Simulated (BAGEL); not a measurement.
**NCO (nco radical): levels of theory compared**

We compute a comparison of 4 runs (UHF/STO-3G, UHF/3-21G, UHF/def2-SVP, UHF/aug-cc-pVDZ) of NCO (nco radical). 

Program for the calculation: BAGEL 1.2.2.

4 further runs of the same task are left out: 1 that didn't finish, 3 set aside as unsound or not needed.

## Step 1: The molecule

NCO: 3 atoms, total charge 0, spin state doublet. As SMILES, `[N]=C=O`. The shape is that of a PBE0-D4/def2-TZVP optimisation.

Bond lengths: N1–C2 1.222 Å, C2–O3 1.171 Å. Angles: N1–C2–O3 180.0°.

## Step 2: A single-point energy at UHF/STO-3G (density fitting with qzvpp-jkfit) (run 1)

The input, input.json:

```json
{ "bagel" : [

{
  "title" : "molecule",
  "basis" : "sto-3g",
  "df_basis" : "qzvpp-jkfit",
  "angstrom" : true,
  "geometry" : [
    { "atom" : "N", "xyz" : [       0.968200,       0.423100,       0.579200 ] },
    { "atom" : "C", "xyz" : [      -0.013800,      -0.006000,      -0.008300 ] },
    { "atom" : "O", "xyz" : [      -0.954400,      -0.417100,      -0.571000 ] }
  ]
},

{ "title" : "uhf", "nopen" : 1 },

{ "title" : "print", "file" : "orbitals.molden", "orbitals" : true }

]}
```

The run is started by

```
$ BAGEL_NUM_THREADS=1 BAGEL input.json > input.out
```

Standard output:

```text
* using 1 threads per process

  ===============================================================
  ===============================================================

  *** Geometry ***

  { "atom" : "N", "xyz" : [      1.829633,      0.799543,      1.094529 ] },
  { "atom" : "C", "xyz" : [     -0.026078,     -0.011338,     -0.015685 ] },
  { "atom" : "O", "xyz" : [     -1.803555,     -0.788205,     -1.079034 ] },

  Number of auxiliary basis functions:      229

  Since a DF basis is specified, we compute 2- and 3-index integrals:
    o Being stored without compression. Storage requirement is 0.000 GB

  Number of basis functions:       15
  Number of electrons      :       21

    * METHOD: MOLECULE                             0.03

  *** Open-shell HF ***

  === Nuclear Repulsion ===
    52.2688804561

      * DIIS with orbital gradients will be used.

  === UHF iteration (sto-3g) ===
      0       -164.79915875          0.07853164           0.00
      1       -164.87828278          0.03847406           0.00
      2       -164.89880923          0.01903922           0.00
      3       -164.90580543          0.00435586           0.00
      4       -164.90989713          0.00359827           0.00
      5       -164.91361114          0.00181423           0.00
      6       -164.91446223          0.00068022           0.00
      7       -164.91457942          0.00019917           0.00
      8       -164.91470165          0.00017775           0.00
      9       -164.91483882          0.00016541           0.00
     10       -164.91478199          0.00016283           0.00
     11       -164.91498143          0.00012853           0.00
     12       -164.91514792          0.00016764           0.00
     13       -164.91514405          0.00012227           0.00
     14       -164.91515476          0.00007463           0.00
     15       -164.91515476          0.00001189           0.00
     16       -164.91515672          0.00001248           0.00
     17       -164.91515459          0.00001295           0.00
     18       -164.91515758          0.00000407           0.00
     19       -164.91515778          0.00000178           0.00
     20       -164.91515786          0.00000015           0.00
     21       -164.91515786          0.00000011           0.00
     22       -164.91515786          0.00000007           0.00
     23       -164.91515786          0.00000001           0.00
     24       -164.91515786          0.00000000           0.00
    * SCF iteration converged.

    * S^2 (UHF) is 0.9977

    * Permanent dipole moment:
           (    0.378410,     0.165334,     0.226397) a.u.

    * METHOD: UHF                                  0.10

    * METHOD: PRINT                                0.00

  ===============================================================
```

Run time: 0.24 s. Hardware: 1 thread of Arm Neoverse V1, shared host.

## Step 3: The energy at UHF/3-21G (density fitting with qzvpp-jkfit) (run 2)

The input, hf.json:

```json
{ "bagel" : [

{
  "title" : "molecule",
  "basis" : "3-21g",
  "df_basis" : "qzvpp-jkfit",
  "angstrom" : true,
  "geometry" : [
    { "atom" : "N", "xyz" : [    0.968200,    0.423100,    0.579200 ] },
    { "atom" : "C", "xyz" : [   -0.013800,   -0.006000,   -0.008300 ] },
    { "atom" : "O", "xyz" : [   -0.954400,   -0.417100,   -0.571000 ] }
  ]
},
{
  "title" : "uhf",
  "nopen" : 1
},
{
  "title" : "print",
  "file" : "orbitals.molden",
  "orbitals" : true
}

]}
```

The run is started by

```
$ BAGEL_NUM_THREADS=1 BAGEL hf.json > hf.out
```

Standard output:

```text
* using 1 threads per process

  ===============================================================
  ===============================================================

  *** Geometry ***

  { "atom" : "N", "xyz" : [      1.829633,      0.799543,      1.094529 ] },
  { "atom" : "C", "xyz" : [     -0.026078,     -0.011338,     -0.015685 ] },
  { "atom" : "O", "xyz" : [     -1.803555,     -0.788205,     -1.079034 ] },

  Number of auxiliary basis functions:      229

  Since a DF basis is specified, we compute 2- and 3-index integrals:
    o Being stored without compression. Storage requirement is 0.001 GB

  Number of basis functions:       27
  Number of electrons      :       21

    * METHOD: MOLECULE                             0.03

  *** Open-shell HF ***

  === Nuclear Repulsion ===
    52.2688804561

      * DIIS with orbital gradients will be used.

  === UHF iteration (3-21g) ===
      0       -166.07792023          0.07699254           0.00
      1       -166.13672071          0.05501158           0.00
      2       -166.15657365          0.03917843           0.00
      3       -166.17517759          0.00407014           0.00
      4       -166.17648299          0.00265037           0.00
      5       -166.17805597          0.00214710           0.01
      6       -166.18019099          0.00116475           0.00
      7       -166.18082072          0.00022991           0.00
      8       -166.18084505          0.00011279           0.00
      9       -166.18085767          0.00006488           0.00
     10       -166.18086490          0.00003687           0.00
     11       -166.18087257          0.00001924           0.00
     12       -166.18087564          0.00001651           0.00
     13       -166.18087828          0.00001428           0.00
     14       -166.18088533          0.00000506           0.00
     15       -166.18088556          0.00000281           0.00
     16       -166.18088557          0.00000225           0.00
     17       -166.18088556          0.00000187           0.00
     18       -166.18088554          0.00000174           0.00
     19       -166.18088555          0.00000140           0.00
     20       -166.18088558          0.00000065           0.00
     21       -166.18088558          0.00000024           0.00
     22       -166.18088558          0.00000020           0.00
     23       -166.18088558          0.00000005           0.00
     24       -166.18088558          0.00000007           0.00
     25       -166.18088558          0.00000001           0.00
    * SCF iteration converged.

    * S^2 (UHF) is 0.8916

    * Permanent dipole moment:
           (    0.302062,     0.131956,     0.180726) a.u.

    * METHOD: UHF                                  0.16

    * METHOD: PRINT                                0.00

  ===============================================================
```

Run time: 0.32 s. Hardware: 1 thread of Arm Neoverse V1, shared host.

Run 3 isn't shown in full; the table further down has it.

## Step 4: A single-point energy at UHF/aug-cc-pVDZ (density fitting with qzvpp-jkfit) (run 4)

The input, calc.json:

```json
{ "bagel": [

{
  "title": "molecule",
  "basis": "aug-cc-pvdz.json",
  "df_basis": "qzvpp-jkfit",
  "angstrom": true,
  "geometry": [
    { "atom": "N", "xyz": [       0.968200,       0.423100,       0.579200 ] },
    { "atom": "C", "xyz": [      -0.013800,      -0.006000,      -0.008300 ] },
    { "atom": "O", "xyz": [      -0.954400,      -0.417100,      -0.571000 ] }
  ]
},

{
  "title": "uhf",
  "nopen": 1
},

{
  "title": "print",
  "file": "orbitals.molden",
  "orbitals": true
}

]}
```

The basis set aug-cc-pVDZ is read from a file made from the Basis Set Exchange's data (not shown).

The run is started by

```
$ BAGEL_NUM_THREADS=1 BAGEL calc.json > calc.out
```

Standard output:

```text
* using 1 threads per process

  ===============================================================
  ===============================================================

  *** Geometry ***

  { "atom" : "N", "xyz" : [      1.829633,      0.799543,      1.094529 ] },
  { "atom" : "C", "xyz" : [     -0.026078,     -0.011338,     -0.015685 ] },
  { "atom" : "O", "xyz" : [     -1.803555,     -0.788205,     -1.079034 ] },

  Number of auxiliary basis functions:      229

  Since a DF basis is specified, we compute 2- and 3-index integrals:
    o Being stored without compression. Storage requirement is 0.009 GB

  Number of basis functions:       69
  Number of electrons      :       21

    * METHOD: MOLECULE                             0.05

  *** Open-shell HF ***

  === Nuclear Repulsion ===
    52.2688804561

      * DIIS with orbital gradients will be used.

  === UHF iteration (aug-cc-pvdz.json) ===
      0       -167.01735953          0.03221124           0.02
      1       -167.11378363          0.02202974           0.02
      2       -167.13874635          0.01385539           0.02
      3       -167.15248465          0.00139689           0.02
      4       -167.15339015          0.00069897           0.02
      5       -167.15363928          0.00045040           0.02
      6       -167.15380991          0.00039937           0.02
      7       -167.15415080          0.00028148           0.02
      8       -167.15428794          0.00017367           0.02
      9       -167.15433919          0.00010392           0.02
     10       -167.15435229          0.00002656           0.02
     11       -167.15435432          0.00001117           0.02
     12       -167.15435497          0.00000652           0.02
     13       -167.15435514          0.00000347           0.02
     14       -167.15435522          0.00000184           0.02
     15       -167.15435523          0.00000069           0.02
     16       -167.15435523          0.00000019           0.02
     17       -167.15435523          0.00000007           0.02
     18       -167.15435523          0.00000004           0.02
     19       -167.15435523          0.00000002           0.02
     20       -167.15435523          0.00000001           0.02
     21       -167.15435523          0.00000001           0.02
    * SCF iteration converged.

    * S^2 (UHF) is 0.8389

    * Permanent dipole moment:
           (    0.241097,     0.105308,     0.144256) a.u.

    * METHOD: UHF                                  0.46

    * METHOD: PRINT                                0.01

  ===============================================================
```

Wall time 0.64 s (1 thread of Arm Neoverse V1, shared host).

## Step 5: Overview of the runs

| run | level | energy (Eh) | dipole moment (D) | ⟨S²⟩ | wall time |
| --- | --- | --- | --- | --- | --- |
| 1 | UHF/STO-3G (density fitting with qzvpp-jkfit) | -164.915158 | 1.20 | 0.998 | 0.24 s |
| 2 | UHF/3-21G (density fitting with qzvpp-jkfit) | -166.180886 | 0.96 | 0.892 | 0.32 s |
| 3 | UHF/def2-SVP (density fitting with qzvpp-jkfit) | -166.992309 | 0.84 | 0.846 | 0.42 s |
| 4 | UHF/aug-cc-pVDZ (density fitting with qzvpp-jkfit) | -167.154355 | 0.76 | 0.839 | 0.64 s |

## Step 6: What came out

| quantity | value |
| --- | --- |
| run 4: total energy | -167.15436 Eh |
| run 4: dipole moment | 0.76 D |
| run 4: ⟨S²⟩ | 0.839 |

What this shows: The dipole moment (its size) runs from 0.76 D (UHF/aug-cc-pVDZ) to 1.20 D (UHF/STO-3G). In run 1 the basis is minimal, so the values are rough. Spin contamination of the reference: run 1 ⟨S²⟩ = 1.00, run 2 ⟨S²⟩ = 0.89. All runs together took 1.6 s, the longest 0.64 s.
